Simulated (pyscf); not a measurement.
Structures and frequencies: ωB97X-D3(BJ)/def2-SVP in PySCF.

### Question
For the elementary gas-phase step •O–PH–OH + hydrogen (H₂) → HO–PH–OH + H atom (H•) (doublet surface; H–H broken, H–O formed), what barrier and reaction energy does ωB97M-D3(BJ)/def2-TZVP give, measured from the separated reactants?

### Answer
ΔE‡ = 30.5 kcal/mol, ΔE = +23.1 kcal/mol. Zero-point energy shifts the barrier by -0.4 kcal/mol. It is a hydrogen abstraction, with an imaginary mode of 2017i cm⁻¹. One saddle was located; it need not be the lowest between these sides. The angle at the transferred H is 173°.
